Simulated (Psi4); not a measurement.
**C2F3 (trifluorovinyl radical): UTPSSh/aug-cc-pVDZ**

Aim: the vertical ionisation energy of C2F3 (trifluorovinyl radical) at UTPSSh/aug-cc-pVDZ, from 2 runs. 

The results are computed with Psi4 1.11.

### Step 1. The structure to begin with

C2F3 has 5 atoms, charge 0, and is taken as a doublet. As SMILES, `F[C]=C(F)F`. The coordinates come from a PBE0-D4/def2-TZVP relaxation.

Bond lengths: F1–C2 1.297 Å, C2–C3 1.311 Å, C3–F4 1.317 Å, C3–F5 1.311 Å. Angles: F1–C2–C3 129.8°, C2–C3–F4 124.9°, C2–C3–F5 123.2°, F4–C3–F5 111.9°.

### Step 2. A single-point energy at UTPSSh/aug-cc-pVDZ

The input, c2f3.py:

```python
import psi4

psi4.set_memory('2200 MB')
psi4.set_num_threads(1)
psi4.core.set_output_file('psi4.out', False)

m = psi4.geometry("""
0 2
F      1.09173258    -1.95297526     2.85552735
C      0.95797776     0.07339696     1.48479561
C     -0.23905035     0.46838752    -0.64855401
F     -1.60365938    -1.22921015    -1.85319772
F     -0.20700060     2.64040093    -1.83855234
units bohr
symmetry c1
no_reorient
no_com
""")

psi4.set_options({
    'reference': 'uks',
    'puream': True,
    'e_convergence': 1e-09,
    'd_convergence': 1e-08,
    'scf_type': 'pk',
    'dft_radial_points': 99,
    'dft_spherical_points': 590,
    'maxiter': 100,
})

e = psi4.energy('tpssh/aug-cc-pVDZ', molecule=m)
print('E =', round(e, 9))
for k, v in sorted(psi4.core.scalar_variables().items()):
    print(f'{k:45s} {v:18.10f}')
```

Launch:

```bash
$ python c2f3.py
```

psi4.out:

```text
=> Loading Basis Set <=

    Name: AUG-CC-PVDZ
    Role: ORBITAL
    Keyword: BASIS

         ---------------------------------------------------------
                                   SCF
                              UKS Reference
                        1 Threads,   2098 MiB Core
         ---------------------------------------------------------

  ==> Geometry <==

    Molecular point group: c1
    Full point group: C1

    Geometry (in Bohr), charge = 0, multiplicity = 2:

       Center              X                  Y                   Z               Mass
    ------------   -----------------  -----------------  -----------------  -----------------
         F            1.091732580000    -1.952975260000     2.855527350000    18.998403162730
         C            0.957977760000     0.073396960000     1.484795610000    12.000000000000
         C           -0.239050350000     0.468387520000    -0.648554010000    12.000000000000
         F           -1.603659380000    -1.229210150000    -1.853197720000    18.998403162730
         F           -0.207000600000     2.640400930000    -1.838552340000    18.998403162730

  Running in c1 symmetry.

  Rotational constants: A =      0.37768  B =      0.12625  C =      0.09462 [cm^-1]
  Rotational constants: A =  11322.45418  B =   3784.95255  C =   2836.68485 [MHz]
  Nuclear repulsion =  163.403943947903571

  Charge       = 0
  Multiplicity = 2
  Electrons    = 39
  Nalpha       = 20
  Nbeta        = 19

  ==> Algorithm <==

  SCF Algorithm Type is PK.
  DIIS enabled.
  MOM disabled.
  Fractional occupation disabled.
  Guess Type is SAD.
  Energy threshold   = 1.00e-09
  Density threshold  = 1.00e-08
  Integral threshold = 1.00e-12

  ==> Primary Basis <==

  Basis Set: AUG-CC-PVDZ
    Blend: AUG-CC-PVDZ
    Number of shells: 45
    Number of basis functions: 115
    Number of Cartesian functions: 125
    Spherical Harmonics?: true
    Max angular momentum: 2

  ==> DFT Potential <==

   => LibXC <=

    Version 7.1.2

   => Composite Functional: TPSSH <=

    TPSSh Hyb-GGA Exchange-Correlation Functional

    Deriv               =              1
    GGA                 =           TRUE
    Meta                =           TRUE

    Exchange Hybrid     =           TRUE
    MP2 Hybrid          =          FALSE

   => Exchange Functionals <=

    0.9000   Tao, Perdew, Staroverov & Scuseria

   => Exact (HF) Exchange <=

    0.1000               HF

   => Correlation Functionals <=

    1.0000   Tao, Perdew, Staroverov & Scuseria

   => LibXC Density Thresholds  <==

    XC_HYB_MGGA_XC_TPSSH:  1.00E-15

   => Molecular Quadrature <=

    Radial Scheme          =       TREUTLER
    Pruning Scheme         =           NONE
    Nuclear Scheme         =       TREUTLER

    Blocking Scheme        =         OCTREE
    BS radius alpha        =              1
    Pruning alpha          =              1
    Radial Points          =             99
    Spherical Points       =            590
    Total Points           =         284361
    Total Blocks           =           2123
    Max Points             =            256
    Max Functions          =            115
    Weights Tolerance      =       1.00E-15

  ==> Integral Setup <==

  Using in-core PK algorithm.
   Calculation information:
      Number of atoms:                   5
      Number of AO shells:              45
      Number of primitives:            125
      Number of atomic orbitals:       125
      Number of basis functions:       115

      Integral cutoff                 1.00e-12
      Number of threads:                 1

  Performing in-core PK
  Using 44495570 doubles for integral storage.
  We computed 515743 shell quartets total.
  Whereas there are 536130 unique shell quartets.

  ==> DiskJK: Disk-Based J/K Matrices <==

    J tasked:                  Yes
    K tasked:                  Yes
    wK tasked:                  No
    Memory [MiB]:             1334
    Schwarz Cutoff:          1E-12

  Cached 11.1% of DFT collocation blocks in 0.232 [GiB].

  Minimum eigenvalue in the overlap matrix is 1.1975616140E-04.
  Reciprocal condition number of the overlap matrix is 1.6802710880E-05.
    Using symmetric orthogonalization.

  ==> Pre-Iterations <==

  SCF Guess: Superposition of Atomic Densities via on-the-fly atomic UHF (no occupation information).

   -------------------------
    Irrep   Nso     Nmo
   -------------------------
     A        115     115
   -------------------------
    Total     115     115
   -------------------------

  ==> Iterations <==

                        Total Energy        Delta E     RMS |[F,P]|

   @UKS iter SAD:  -375.41283150711342   -3.75413e+02   0.00000e+00
   @UKS iter   1:  -375.54553977225328   -1.32708e-01   3.79908e-03 ADIIS/DIIS
   @UKS iter   2:  -375.57192985466418   -2.63901e-02   3.37494e-03 ADIIS/DIIS
   @UKS iter   3:  -375.63613987860197   -6.42100e-02   1.14474e-03 ADIIS/DIIS
   @UKS iter   4:  -375.64157003068095   -5.43015e-03   3.06778e-04 ADIIS/DIIS
   @UKS iter   5:  -375.64202750013317   -4.57469e-04   7.91878e-05 DIIS
   @UKS iter   6:  -375.64207493260341   -4.74325e-05   5.49419e-05 DIIS
   @UKS iter   7:  -375.64210542548034   -3.04929e-05   1.81861e-05 DIIS
   @UKS iter   8:  -375.64211489721168   -9.47173e-06   1.91050e-05 DIIS
   @UKS iter   9:  -375.64211935621393   -4.45900e-06   3.97797e-06 DIIS
   @UKS iter  10:  -375.64212001125679   -6.55043e-07   1.90942e-06 DIIS
   @UKS iter  11:  -375.64212003728557   -2.60288e-08   1.22734e-06 DIIS
   @UKS iter  12:  -375.64212004537325   -8.08768e-09   2.17016e-07 DIIS
   @UKS iter  13:  -375.64212004576848   -3.95232e-10   4.88130e-08 DIIS
   @UKS iter  14:  -375.64212004578428   -1.58025e-11   2.80188e-08 DIIS
   @UKS iter  15:  -375.64212004578576   -1.47793e-12   2.51723e-08 DIIS
   @UKS iter  16:  -375.64212004578854   -2.78533e-12   1.97452e-09 DIIS
  Energy and wave function converged.

  ==> Post-Iterations <==

   Electrons on quadrature grid:
      Nalpha   =   20.0000000165 ; deviation = 1.650e-08
      Nbeta    =   19.0000000251 ; deviation = 2.508e-08
      Ntotal   =   39.0000000416 ; deviation = 4.158e-08

   @Spin Contamination Metric:   1.263718100E-02
   @S^2 Expected:                7.500000000E-01
   @S^2 Observed:                7.626371810E-01
   @S   Expected:                5.000000000E-01
   @S   Observed:                5.000000000E-01

    Orbital Energies [Eh]
    ---------------------

    Alpha Occupied:

       1A    -24.704943     2A    -24.685342     3A    -24.683138
       4A    -10.310260     5A    -10.254360     6A     -1.293169
       7A     -1.279775     8A     -1.234797     9A     -0.793194
      10A     -0.645362    11A     -0.595737    12A     -0.582648
      13A     -0.528487    14A     -0.501982    15A     -0.489639
      16A     -0.455096    17A     -0.442218    18A     -0.425186
      19A     -0.298187    20A     -0.263259

    Alpha Virtual:

      21A     -0.002655    22A     -0.000684    23A      0.016948
      24A      0.037640    25A      0.050448    26A      0.077667
      27A      0.080525    28A      0.089514    29A      0.089587
      30A      0.142885    31A      0.165830    32A      0.174224
      33A      0.190109    34A      0.204078    35A      0.219767
      36A      0.232550    37A      0.250300    38A      0.266181
      39A      0.267651    40A      0.276420    41A      0.293905
      42A      0.305672    43A      0.323436    44A      0.361651
      45A      0.379272    46A      0.420322    47A      0.444418
      48A      0.451030    49A      0.499708    50A      0.505867
      51A      0.547812    52A      0.563212    53A      0.567998
      54A      0.647727    55A      0.678586    56A      0.718709
      57A      0.772134    58A      0.802142    59A      0.838862
      60A      0.863325    61A      0.897998    62A      1.021475
      63A      1.124763    64A      1.138018    65A      1.151863
      66A      1.195282    67A      1.202160    68A      1.221468
      69A      1.226022    70A      1.261804    71A      1.274293
      72A      1.301387    73A      1.310250    74A      1.384799
      75A      1.390605    76A      1.403294    77A      1.421772
      78A      1.468447    79A      1.478152    80A      1.511797
      81A      1.562922    82A      1.594514    83A      1.619594
      84A      1.687674    85A      1.729572    86A      1.743983
      87A      1.774084    88A      1.843955    89A      1.991249
      90A      2.003208    91A      2.094431    92A      2.165129
      93A      2.166754    94A      2.265137    95A      2.404014
      96A      2.578493    97A      2.619005    98A      3.054475
      99A      3.130636   100A      3.481283   101A      4.417017
     102A      4.425341   103A      4.443607   104A      4.460021
     105A      4.480391   106A      4.491894   107A      4.500960
     108A      4.523220   109A      4.529024   110A      4.531280
     111A      4.547186   112A      4.554064   113A      4.649521
     114A      4.663609   115A      4.768936

    Beta Occupied:

       1A    -24.699887     2A    -24.684148     3A    -24.683507
       4A    -10.310481     5A    -10.236992     6A     -1.291730
       7A     -1.270478     8A     -1.233500     9A     -0.775406
      10A     -0.638227    11A     -0.589310    12A     -0.572883
      13A     -0.528565    14A     -0.484374    15A     -0.473821
      16A     -0.447966    17A     -0.443777    18A     -0.423734
      19A     -0.251574

    Beta Virtual:

      20A     -0.148901    21A      0.002388    22A      0.016356
      23A      0.020393    24A      0.048724    25A      0.053846
      26A      0.081981    27A      0.084143    28A      0.093631
      29A      0.099105    30A      0.153030    31A      0.168298
      32A      0.175517    33A      0.197277    34A      0.206299
      35A      0.223566    36A      0.233494    37A      0.252336
      38A      0.266713    39A      0.269325    40A      0.280257
      41A      0.299175    42A      0.319560    43A      0.329674
      44A      0.374863    45A      0.388241    46A      0.429246
      47A      0.454980    48A      0.458020    49A      0.507293
      50A      0.519154    51A      0.567640    52A      0.572926
      53A      0.587812    54A      0.655280    55A      0.693735
      56A      0.727229    57A      0.779901    58A      0.806007
      59A      0.841333    60A      0.869204    61A      0.914927
      62A      1.029762    63A      1.128929    64A      1.144217
      65A      1.151861    66A      1.199443    67A      1.206445
      68A      1.225170    69A      1.229821    70A      1.274103
      71A      1.290478    72A      1.309879    73A      1.316494
      74A      1.394107    75A      1.397891    76A      1.405940
      77A      1.425772    78A      1.474682    79A      1.491095
      80A      1.539624    81A      1.572573    82A      1.602208
      83A      1.633362    84A      1.699880    85A      1.736048
      86A      1.753100    87A      1.788133    88A      1.850790
      89A      2.003716    90A      2.010325    91A      2.112724
      92A      2.169623    93A      2.181516    94A      2.294087
      95A      2.417931    96A      2.588663    97A      2.640711
      98A      3.055524    99A      3.140349   100A      3.487191
     101A      4.424820   102A      4.431096   103A      4.449767
     104A      4.460437   105A      4.486062   106A      4.493181
     107A      4.506425   108A      4.522785   109A      4.534690
     110A      4.536692   111A      4.547802   112A      4.559817
     113A      4.654117   114A      4.665925   115A      4.770922

    Final Occupation by Irrep:
              A
    DOCC [    19 ]
    SOCC [     1 ]
    NA   [    20 ]
    NB   [    19 ]

  @UKS Final Energy:  -375.64212004578854

   => Energetics <=

    Nuclear Repulsion Energy =            163.4039439479035707
    One-Electron Energy =                -843.5078862097323054
    Two-Electron Energy =                 342.5879028264894259
    DFT Exchange-Correlation Energy =     -38.1260806104492573
    Empirical Dispersion Energy =           0.0000000000000000
    VV10 Nonlocal Energy =                  0.0000000000000000
    Total Energy =                       -375.6421200457885448

  UHF NO Occupations:
  HONO-2 :   18  A 1.9992670
  HONO-1 :   19  A 1.9947330
  HONO-0 :   20  A 1.0000000
  LUNO+0 :   21  A 0.0052670
  LUNO+1 :   22  A 0.0007330
  LUNO+2 :   23  A 0.0001698
  LUNO+3 :   24  A 0.0000986

Computation Completed

Properties will be evaluated at   0.000000,   0.000000,   0.000000 [a0]

Properties computed using the SCF density matrix

 Multipole Moments:

 ------------------------------------------------------------------------------------
     Multipole            Electronic (a.u.)      Nuclear  (a.u.)        Total (a.u.)
 ------------------------------------------------------------------------------------

 L = 1.  Multiply by 2.5417464519 to convert [e a0] to [Debye]
 Dipole X            :          2.2273021           -2.1567821            0.0705199
 Dipole Y            :          1.6098330           -1.6253534           -0.0155204
 Dipole Z            :          2.6297788           -2.5085548            0.1212240
 Magnitude           :                                                    0.1411000

 ------------------------------------------------------------------------------------

	total time  =         64 seconds =       1.07 minutes
```

The script printed:

```text
E = -375.642120046
CURRENT ENERGY                                   -375.6421200458
CURRENT REFERENCE ENERGY                         -375.6421200458
DD SOLVATION ENERGY                                 0.0000000000
DFT FUNCTIONAL TOTAL ENERGY                      -375.6421200458
DFT TOTAL ENERGY                                 -375.6421200458
DFT VV10 ENERGY                                     0.0000000000
DFT XC ENERGY                                     -38.1260806104
GRID ELECTRONS ALPHA                               20.0000000165
GRID ELECTRONS BETA                                19.0000000251
GRID ELECTRONS TOTAL                               39.0000000416
NUCLEAR REPULSION ENERGY                          163.4039439479
ONE-ELECTRON ENERGY                              -843.5078862097
PCM POLARIZATION ENERGY                             0.0000000000
PE ENERGY                                           0.0000000000
SCF ITERATION ENERGY                             -375.6421200458
SCF ITERATIONS                                     16.0000000000
SCF TOTAL ENERGY                                 -375.6421200458
TWO-ELECTRON ENERGY                               342.5879028265
XC GRID RADIAL POINTS                              99.0000000000
XC GRID SPHERICAL POINTS                          590.0000000000
XC GRID TOTAL POINTS                           284361.0000000000
```

Run time: 66 s. Hardware: 1 thread of Intel Xeon 6975P-C (Granite Rapids), shared host; peak memory 0.8 GiB.

[end of part 1 of 2]
